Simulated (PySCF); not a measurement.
# C3H9P (trimethylphosphine) at 5 levels

Wanted: a comparison of 5 runs (HF/3-21G, wB97X/6-31G*, wB97X/pcseg-1, r2SCAN/aug-cc-pVDZ, CCSD(T)/pcseg-1) of C3H9P (trimethylphosphine). The job is set up through a Python script.

The calculation is run with PySCF 2.14.0.

## Step 1: The structure to begin with

C3H9P: 13 atoms, total charge 0, spin state singlet. SMILES: `CP(C)C`. The shape is that of a GFN2-xTB optimisation.

Bond lengths: C1–P2 1.854 Å, P2–C3 1.854 Å, P2–C4 1.853 Å, C1–H5 1.088 Å, C1–H6 1.088 Å, C1–H7 1.090 Å, C3–H8 1.090 Å, C3–H9 1.088 Å, C3–H10 1.088 Å, C4–H11 1.088 Å, C4–H12 1.088 Å, C4–H13 1.090 Å. Some angles: C1–P2–C3 97.9°, C1–P2–C4 97.9°, C3–P2–C4 97.9°, P2–C1–H5 109.1°, P2–C1–H6 109.0°, P2–C1–H7 111.4°, P2–C3–H8 111.4°, P2–C3–H9 109.1°, P2–C3–H10 109.1°, P2–C4–H11 109.1°.

## Step 2: Energy and forces at HF/3-21G (run 1)

Contents of geometry.xyz:

```xyz
13

C     -0.509560     1.418050    -0.580630
P      0.670130    -0.007830    -0.684720
C      1.185620    -0.042190     1.095420
C     -0.577180    -1.377100    -0.616120
H     -1.035580     1.515010    -1.528390
H      0.053620     2.332610    -0.405360
H     -1.232410     1.277360     0.222340
H      0.322970     0.002540     1.759770
H      1.743620    -0.956940     1.286070
H      1.839240     0.804980     1.292380
H     -0.056590    -2.328740    -0.528620
H     -1.149500    -1.382750    -1.540920
H     -1.254380    -1.255000     0.228780
```

Contents of run.py:

```python
import pyscf.grad
from pyscf import gto, scf

mol = gto.M(
    atom='geometry.xyz',
    verbose=4,
    max_memory=1860,
    basis='3-21g',
    charge=0,
)

mf = scf.RHF(mol)
mf.conv_tol = 1e-10
mf.kernel()
if not mf.converged:
    mf = mf.newton().run(mf.mo_coeff, mf.mo_occ)

e_tot = mf.e_tot
print('Final energy', e_tot)
grad = mf.Gradients().kernel()
mf.analyze()
```

The run is started by

```sh
$ OMP_NUM_THREADS=1 python run.py
```

The program printed:

```text
PySCF version 2.14.0

[... 82 lines left out ...]
Two-electron Energy =                  345.794174896247853
[... 7 lines left out ...]
MO #4   energy= -11.1619239055975  occ= 2
[... 5 lines left out ...]
MO #10  energy= -0.937567150353699 occ= 2
[... 5 lines left out ...]
MO #16  energy= -0.551754866956558 occ= 2
[... 5 lines left out ...]
MO #22  energy= 0.219640757574867  occ= 0
[... 5 lines left out ...]
MO #28  energy= 0.347565986919647  occ= 0
[... 5 lines left out ...]
MO #34  energy= 0.686334120481858  occ= 0
[... 5 lines left out ...]
MO #40  energy= 0.976229134652952  occ= 0
[... 5 lines left out ...]
MO #46  energy= 1.24002003129365   occ= 0
[... 5 lines left out ...]
MO #52  energy= 1.3850581533245    occ= 0
[... 5 lines left out ...]
MO #58  energy= 2.24418524311565   occ= 0
[... 35 lines left out ...]
pop of  3 C 3s            0.00169
pop of  3 C 2px           1.11903
pop of  3 C 2py           1.13449
pop of  3 C 2pz           1.12822
pop of  3 C 3px           0.00139
pop of  3 C 3py           0.00237
pop of  3 C 3pz           0.00060
pop of  4 H 1s            0.88782
pop of  4 H 2s            0.00890
pop of  5 H 1s            0.88777
pop of  5 H 2s            0.00890
pop of  6 H 1s            0.89931
pop of  6 H 2s            0.00902
pop of  7 H 1s            0.89933
pop of  7 H 2s            0.00901
pop of  8 H 1s            0.88780
pop of  8 H 2s            0.00889
pop of  9 H 1s            0.88775
pop of  9 H 2s            0.00892
pop of  10 H 1s           0.88779
pop of  10 H 2s           0.00890
pop of  11 H 1s           0.88761
pop of  11 H 2s           0.00893
pop of  12 H 1s           0.89934
pop of  12 H 2s           0.00901
 ** Mulliken atomic charges  **
charge of    0C =     -0.44005
charge of    1P =      0.42522
charge of    2C =     -0.44004
charge of    3C =     -0.44014
charge of    4H =      0.10328
charge of    5H =      0.10334
charge of    6H =      0.09168
charge of    7H =      0.09166
charge of    8H =      0.10331
charge of    9H =      0.10334
charge of   10H =      0.10331
charge of   11H =      0.10346
charge of   12H =      0.09165
Dipole moment(X, Y, Z, Debye): -0.86986,  0.00972,  0.88779
```

Wall time 6.3 s (1 thread of Intel Xeon at 2.50GHz (Skylake/Cascade Lake), shared host); peak memory 0.13 GiB.

## Step 3: Energy and forces at wB97X/6-31G(d) (spherical functions) (run 2)

Contents of input.py:

```python
# CP(C)C
import pyscf.grad
from pyscf import gto, dft

mol = gto.M(
    atom=[
    ('C', (-0.509560, 1.418050, -0.580630)),
    ('P', (0.670130, -0.007830, -0.684720)),
    ('C', (1.185620, -0.042190, 1.095420)),
    ('C', (-0.577180, -1.377100, -0.616120)),
    ('H', (-1.035580, 1.515010, -1.528390)),
    ('H', (0.053620, 2.332610, -0.405360)),
    ('H', (-1.232410, 1.277360, 0.222340)),
    ('H', (0.322970, 0.002540, 1.759770)),
    ('H', (1.743620, -0.956940, 1.286070)),
    ('H', (1.839240, 0.804980, 1.292380)),
    ('H', (-0.056590, -2.328740, -0.528620)),
    ('H', (-1.149500, -1.382750, -1.540920)),
    ('H', (-1.254380, -1.255000, 0.228780)),
],
    max_memory=1860,
    verbose=3,
    basis='6-31g*',
)

mf = dft.RKS(mol, xc='wb97x')
mf.conv_tol = 1e-10
mf.grids.level = 5
mf.kernel()
if not mf.converged:
    mf = mf.newton().run(mf.mo_coeff, mf.mo_occ)

e_final = mf.e_tot
print(f'total energy: {e_final:.8f} hartree')
grad = mf.Gradients().kernel()
mf.analyze()
```

The run is started by

```sh
$ OMP_NUM_THREADS=1 python input.py
```

The program printed:

```text
converged SCF energy = -461.035894803067
[... 10 lines left out ...]
MO #1   energy= -77.0418347066282  occ= 2
[... 6 lines left out ...]
MO #8   energy= -4.78426894737635  occ= 2
[... 6 lines left out ...]
MO #15  energy= -0.532569644469573 occ= 2
[... 6 lines left out ...]
MO #22  energy= 0.15011893836842   occ= 0
[... 6 lines left out ...]
MO #29  energy= 0.267403347726743  occ= 0
[... 6 lines left out ...]
MO #36  energy= 0.479197088532227  occ= 0
[... 6 lines left out ...]
MO #43  energy= 0.758834718045639  occ= 0
[... 6 lines left out ...]
MO #50  energy= 0.999144165381518  occ= 0
[... 6 lines left out ...]
MO #57  energy= 1.06809572317508   occ= 0
[... 6 lines left out ...]
MO #64  energy= 1.76392319929756   occ= 0
[... 6 lines left out ...]
MO #71  energy= 2.33153940084188   occ= 0
[... 6 lines left out ...]
MO #78  energy= 2.40576517436772   occ= 0
[... 14 lines left out ...]
Dipole moment(X, Y, Z, Debye): -0.96376,  0.01083,  0.98376
```

Run time: 2.1 min. Hardware: 1 thread of Intel Xeon at 2.50GHz (Skylake/Cascade Lake), shared host; peak memory 0.8 GiB.

Run 3 isn't shown in full; the table further down has it.

## Step 4: Energy and forces at r2SCAN/aug-cc-pVDZ (run 4)

Contents of calc.py:

```python
import pyscf.grad
from pyscf import gto, dft

mol = gto.M(
    atom='''
C       -0.509560       1.418050      -0.580630
P        0.670130      -0.007830      -0.684720
C        1.185620      -0.042190       1.095420
C       -0.577180      -1.377100      -0.616120
H       -1.035580       1.515010      -1.528390
H        0.053620       2.332610      -0.405360
H       -1.232410       1.277360       0.222340
H        0.322970       0.002540       1.759770
H        1.743620      -0.956940       1.286070
H        1.839240       0.804980       1.292380
H       -0.056590      -2.328740      -0.528620
H       -1.149500      -1.382750      -1.540920
H       -1.254380      -1.255000       0.228780
''',
    charge=0,
    verbose=4,
    max_memory=1860,
    basis='aug-cc-pvdz',
)

mf = dft.RKS(mol)
mf.xc = 'r2scan'
mf.conv_tol = 1e-10
mf.grids.level = 5
mf.kernel()
if not mf.converged:
    mf = mf.newton().run(mf.mo_coeff, mf.mo_occ)

energy = mf.e_tot
print('E = %.10f Eh' % energy)
grad = mf.Gradients().kernel()
mf.analyze()
```

The run is started by

```sh
$ OMP_NUM_THREADS=1 python calc.py
```

The program printed:

```text
PySCF version 2.14.0

[... 107 lines left out ...]
MO #1   energy= -76.7665975216895  occ= 2
[... 15 lines left out ...]
MO #17  energy= -0.368104414687171 occ= 2
[... 15 lines left out ...]
MO #33  energy= 0.0871781433681416 occ= 0
[... 15 lines left out ...]
MO #49  energy= 0.16427842384629   occ= 0
[... 15 lines left out ...]
MO #65  energy= 0.363339215510398  occ= 0
[... 15 lines left out ...]
MO #81  energy= 0.507482067363978  occ= 0
[... 15 lines left out ...]
MO #97  energy= 0.711521194977183  occ= 0
[... 15 lines left out ...]
MO #113 energy= 0.935067819797827  occ= 0
[... 15 lines left out ...]
MO #129 energy= 1.41938022729502   occ= 0
[... 15 lines left out ...]
MO #145 energy= 1.88693214997694   occ= 0
[... 15 lines left out ...]
MO #161 energy= 2.338867770253     occ= 0
[... 15 lines left out ...]
MO #177 energy= 2.81719213920543   occ= 0
[... 154 lines left out ...]
pop of  10 H 3s           0.00154
pop of  10 H 2px          0.00028
pop of  10 H 2py          0.00128
pop of  10 H 2pz          0.00005
pop of  10 H 3px          0.00056
pop of  10 H 3py          0.00016
pop of  10 H 3pz          0.00046
pop of  11 H 1s           0.86887
pop of  11 H 2s           0.00388
pop of  11 H 3s           0.00155
pop of  11 H 2px          0.00049
pop of  11 H 2py          0.00016
pop of  11 H 2pz          0.00098
pop of  11 H 3px          0.00036
pop of  11 H 3py          0.00057
pop of  11 H 3pz          0.00025
pop of  12 H 1s           0.88781
pop of  12 H 2s           0.00407
pop of  12 H 3s           0.00146
pop of  12 H 2px          0.00079
pop of  12 H 2py          0.00015
pop of  12 H 2pz          0.00074
pop of  12 H 3px          0.00028
pop of  12 H 3py          0.00050
pop of  12 H 3pz          0.00032
 ** Mulliken atomic charges  **
charge of    0C =     -0.48220
charge of    1P =      0.39799
charge of    2C =     -0.48219
charge of    3C =     -0.48232
charge of    4H =      0.12285
charge of    5H =      0.12276
charge of    6H =      0.10390
charge of    7H =      0.10387
charge of    8H =      0.12273
charge of    9H =      0.12293
charge of   10H =      0.12289
charge of   11H =      0.12290
charge of   12H =      0.10388
Dipole moment(X, Y, Z, Debye): -0.91106,  0.01021,  0.92993
```

Wall time 5.1 min (1 thread of Intel Xeon at 2.50GHz (Skylake/Cascade Lake), shared host); peak memory 2.4 GiB.

## Step 5: The energy at CCSD(T)/pcseg-1 (run 5)

Contents of input.py:

```python
# CP(C)C
from pyscf import gto, cc

molecule = gto.M(
    atom='''
C     -0.962929     2.679726    -1.097232
P      1.266362    -0.014797    -1.293933
C      2.240497    -0.079728     2.070044
C     -1.090712    -2.602342    -1.164298
H     -1.956963     2.862954    -2.888239
H      0.101327     4.407994    -0.766019
H     -2.328917     2.413861     0.420162
H      0.610325     0.004800     3.325483
H      3.294964    -1.808355     2.430320
H      3.475660     1.521192     2.442244
H     -0.106940    -4.400681    -0.998947
H     -2.172240    -2.613019    -2.911917
H     -2.370435    -2.371606     0.432332
''',
    charge=0,
    verbose=4,
    basis='pcseg-1',
    unit='bohr',
    max_memory=1860,
)

mf = molecule.RHF()
mf.conv_tol = 1e-10
mf.kernel()
if not mf.converged:
    mf = mf.newton().run(mf.mo_coeff, mf.mo_occ)

mycc = cc.CCSD(mf, frozen=8)
mycc.kernel()
e_t = mycc.ccsd_t()
etot = mycc.e_tot + e_t
print('Final energy', etot)
mf.analyze()
```

The run is started by

```sh
$ OMP_NUM_THREADS=1 python input.py
```

The program printed:

```text
PySCF version 2.14.0

[... 98 lines left out ...]
Total Energy =                        -459.527507078181770
[... 11 lines left out ...]
MO #5   energy= -7.46020302012362  occ= 2
[... 9 lines left out ...]
MO #15  energy= -0.584560040571681 occ= 2
[... 9 lines left out ...]
MO #25  energy= 0.193763199022957  occ= 0
[... 9 lines left out ...]
MO #35  energy= 0.458441855993176  occ= 0
[... 9 lines left out ...]
MO #45  energy= 0.785661059740815  occ= 0
[... 9 lines left out ...]
MO #55  energy= 0.944162431496833  occ= 0
[... 9 lines left out ...]
MO #65  energy= 1.68183193421321   occ= 0
[... 9 lines left out ...]
MO #75  energy= 2.24236101326003   occ= 0
[... 9 lines left out ...]
MO #85  energy= 2.50846985791601   occ= 0
[... 9 lines left out ...]
MO #95  energy= 3.02315813850319   occ= 0
[... 9 lines left out ...]
MO #105 energy= 3.62731567911855   occ= 0
[... 82 lines left out ...]
pop of  8 H 1s            0.89671
pop of  8 H 2s            0.00919
pop of  8 H 2px           0.00049
pop of  8 H 2py           0.00106
pop of  8 H 2pz           0.00017
pop of  9 H 1s            0.89655
pop of  9 H 2s            0.00923
pop of  9 H 2px           0.00064
pop of  9 H 2py           0.00091
pop of  9 H 2pz           0.00017
pop of  10 H 1s           0.89660
pop of  10 H 2s           0.00922
pop of  10 H 2px          0.00036
pop of  10 H 2py          0.00129
pop of  10 H 2pz          0.00006
pop of  11 H 1s           0.89651
pop of  11 H 2s           0.00922
pop of  11 H 2px          0.00051
pop of  11 H 2py          0.00010
pop of  11 H 2pz          0.00111
pop of  12 H 1s           0.91060
pop of  12 H 2s           0.00960
pop of  12 H 2px          0.00070
pop of  12 H 2py          0.00010
pop of  12 H 2pz          0.00094
 ** Mulliken atomic charges  **
charge of    0C =     -0.40079
charge of    1P =      0.41348
charge of    2C =     -0.40079
charge of    3C =     -0.40089
charge of    4H =      0.09244
charge of    5H =      0.09242
charge of    6H =      0.07809
charge of    7H =      0.07806
charge of    8H =      0.09239
charge of    9H =      0.09251
charge of   10H =      0.09247
charge of   11H =      0.09255
charge of   12H =      0.07805
Dipole moment(X, Y, Z, Debye): -0.89972,  0.00996,  0.91810
```

It took 88 s on 1 thread of Intel Xeon at 2.50GHz (Skylake/Cascade Lake), shared host; peak memory 0.78 GiB.

## Step 6: The series

| run | level | integration grid | task | energy (Eh) | dipole moment (D) of the reference | HOMO energy (eV) | LUMO energy (eV) | wall time |
| --- | --- | --- | --- | --- | --- | --- | --- | --- |
| 1 | HF/3-21G | – | gradient | -457.192471 | 1.24 | -9.02 | 5.98 | 6.3 s |
| 2 | wB97X/6-31G* (spherical functions) | 5 | gradient | -461.035895 | 1.38 | -8.61 | 4.08 | 2.1 min |
| 3 | wB97X/pcseg-1 | 5 | gradient | -461.019275 | 1.31 | -8.78 | 3.33 | 2.8 min |
| 4 | r2SCAN/aug-cc-pVDZ | 5 | gradient | -460.997374 | 1.30 | -5.53 | 0.17 | 5.1 min |
| 5 | CCSD(T)/pcseg-1 | – | energy | -460.161615 | 1.29 | -9.10 | 4.08 | 88 s |

## Step 7: What came out

| quantity | value |
| --- | --- |
| run 5: total energy | -460.16161 Eh |
| run 5: dipole moment (Hartree–Fock density) | 1.29 D |
| run 5: HOMO energy (Hartree–Fock orbitals) | -9.10 eV |
| run 5: LUMO energy (Hartree–Fock orbitals) | 4.08 eV |
| run 5: HOMO–LUMO gap (Hartree–Fock orbitals) | 13.18 eV |
| run 5: correlation energy (8 core orbitals frozen) | -634.1 mEh |
| run 5: (T) correction | -17.92 mEh |
| run 5: T1 diagnostic | 0.009 |

What this shows: Over runs 1, 2, 3, 4 the dipole moment (its size) runs from 1.24 D (HF/3-21G) to 1.38 D (wB97X/6-31G*). The two ends differ in method and basis. Over runs 1, 2, 3, 4 the HOMO–LUMO gap runs from 5.71 eV (r2SCAN/aug-cc-pVDZ) to 14.99 eV (HF/3-21G). Totals of different functionals can't be ranked against each other. All runs together took 11 min, the longest 5.1 min.
